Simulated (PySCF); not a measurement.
Gas-phase reaction: C₂HF₃ → CF₃ + CH

Energies from PySCF, thermal terms from the rigid-rotor harmonic-oscillator model, ideal gas at 1 bar. † marks an energy on the PBE0/def2-TZVP geometry and frequencies; other levels use their own. 6-31G* has spherical d functions here. Open shells (unrestricted): CF₃ (multiplicity 2), CH (multiplicity 2, electronic degeneracy 4); the rest are closed-shell singlets. Spin-orbit splitting is ignored; it lowers the true energy and changes the entropy of CH. B3LYP is the form with VWN-RPA correlation. The harmonic model lacks anharmonicity and excited electronic states, which grow with temperature; levels with a mode under 35 cm⁻¹ are left out. Warning, spin contamination: CH (M06-2X/def2-TZVP†, PBE/def2-SVP, PBE/def2-TZVP†, PBE0/def2-SVP†).

```json
[
 {"level": "B3LYP/6-31G*", "ΔE electronic, kJ": "640", "ΔH°(298 K), kJ": "617", "ΔS°(298 K), J/K": "155", "ΔG°(2500 K), kJ": "229"},
 {"level": "M06-2X/def2-TZVP†", "ΔE electronic, kJ": "652", "ΔH°(298 K), kJ": "629", "ΔS°(298 K), J/K": "156", "ΔG°(2500 K), kJ": "240"},
 {"level": "PBE/def2-SVP", "ΔE electronic, kJ": "686", "ΔH°(298 K), kJ": "664", "ΔS°(298 K), J/K": "155", "ΔG°(2500 K), kJ": "280"},
 {"level": "PBE/def2-TZVP†", "ΔE electronic, kJ": "673", "ΔH°(298 K), kJ": "651", "ΔS°(298 K), J/K": "156", "ΔG°(2500 K), kJ": "262"},
 {"level": "PBE0/def2-SVP†", "ΔE electronic, kJ": "663", "ΔH°(298 K), kJ": "641", "ΔS°(298 K), J/K": "156", "ΔG°(2500 K), kJ": "252"}
]
```
ΔH° is lowest at B3LYP/6-31G* and highest at PBE/def2-SVP. No reference value is set beside these.
